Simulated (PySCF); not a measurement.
## XPS shifts beside NMR shieldings

Compound: C3H3F3.
SMILES with atom numbers: `[F:1]/[CH:2]=[CH:3]/[CH:4]([F:5])[F:6]`

Binding energies: PySCF 2.14.0, delta-SCF UKS SCAN, pcX-2 on the ionised atom, pcseg-1 elsewhere, spin-free X2C. Shieldings: GIAO PBE0/pcSseg-1, non-relativistic, same geometry.

| atom | isotropic shielding (ppm) |
| --- | --- |
| C2 | 21.5 |
| C3 | 73.0 |
| C4 | 68.7 |

Problem. What are the C 1s binding energies of these atoms?

Solution. 
```json
{"atom": "C3", "environment": "alkene CH carbon", "C 1s (eV)": "291.38", "isotropic shielding (ppm)": "73.0"}
{"atom": "C2", "environment": "vinylic C–F carbon", "C 1s (eV)": "293.66", "isotropic shielding (ppm)": "21.5"}
{"atom": "C4", "environment": "CHF2 carbon", "C 1s (eV)": "296.18", "isotropic shielding (ppm)": "68.7"}
```

Problem. Among the listed atoms, is the one with the highest binding energy also the least shielded?

Solution. No. The highest binding energy is at C4 (296.18 eV, shielding 68.7 ppm), the lowest shielding at C2 (21.5 ppm, 293.66 eV).

By binding energy: C3 < C2 < C4. By shielding: C2 < C4 < C3.

Isolated species at its GFN2-xTB geometry (one conformer only).

Shape of the structure used: `[F:1]/[CH:2]=[CH:3]/[CH:4]([F:5])[F:6]`: C2–C3–C4–F5 -120°.

Time and hardware: of two timed runs behind this (inputs of 9 atoms), the shorter took 13 s of wall time and the longer 58 s, on one thread of Arm Neoverse N1 (where recorded). Of these: PBE0/pcSseg-1 NMR shielding, 13 s. Some hosts were shared, so the times are rough.
